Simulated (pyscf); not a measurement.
`[OH][SiH2][O][In]` [singlet] + `[H][H]` -> `[OH][In]` [singlet] + `[OH][SiH3]`, a multi-bond step (singlet surface; In–O, H–H, O–Si broken, In–O, H–O, H–Si formed). PySCF, gas phase, ωB97X-D3(BJ)/def2-SVP geometries. Energies in kcal/mol from the separated reactants.

Small-basis levels: PySCF, no dispersion term, spherical d functions. AM1 to PM7: differences of heats of formation from MOPAC, which are fitted to 298 K values and so differ in kind from electronic energies by zero-point and thermal terms. Cost: rough CPU time at the saddle relative to B3LYP/6-31G*+LANL2DZ, from one job on a shared machine.

| level | barrier | reaction energy | cost |
|---|---|---|---|
| HF/6-31G*+LANL2DZ | 52.5 | +30.2 | 0.1 |
| MP2/6-31G*+LANL2DZ | 45.1 | +39.2 | 0.1 |
| SVWN5/6-31G*+LANL2DZ | 18.9 | +34.3 | 1 |
| BP86/6-31G*+LANL2DZ | 32.5 | +30.7 | 2 |
| B3LYP/LANL2DZ | 32.9 | +18.1 | 0.7 |
| B3LYP/6-31G*+LANL2DZ | 38.1 | +31.4 | 1 |
| M06-2X/6-31G*+LANL2DZ | 36.6 | +37.0 | 2 |
| PBE/def2-SVP | 24.5 | +28.4 | 3 |
| AM1 | 47.3 | +31.9 | – |
| PM3 | 71.5 | +51.8 | – |
| PM6 | 50.8 | +57.2 | – |
| PM7 | 72.6 | +34.9 | – |
| ωB97M-D3(BJ)/def2-TZVP | 36.0 | +30.5 | – |

Against the last row the barrier runs from -17.1 (SVWN5/6-31G*+LANL2DZ) to +36.6 kcal/mol (PM7). At SVWN5/6-31G*+LANL2DZ, M06-2X/6-31G*+LANL2DZ, PBE/def2-SVP, PM6 this geometry lies under one side, so the entry may be no barrier of that level: it is a single point on another level's saddle. ωB97M-D3(BJ)/def2-TZVP has limits of its own. On the reactant side the descent ends in a weakly bound adduct, 1.0 kcal/mol under the separated species and 37.7 kcal/mol under the saddle at ωB97X-D3(BJ)/def2-TZVP. On the product side the descent ends in an adduct with a In–O, O–Si contact, 19.5 kcal/mol under the separated species and 22.0 kcal/mol under the saddle at ωB97X-D3(BJ)/def2-TZVP. What is counted as broken (In–O, O–Si) persists as a longer contact in the product adduct; parting that adduct is a step of its own. At the saddle there is also a short H–Si contact that neither side keeps. This is the saddle that the search found; another between the same sides may lie lower. In the def2 sets elements past Kr carry core potentials, without spin-orbit coupling.
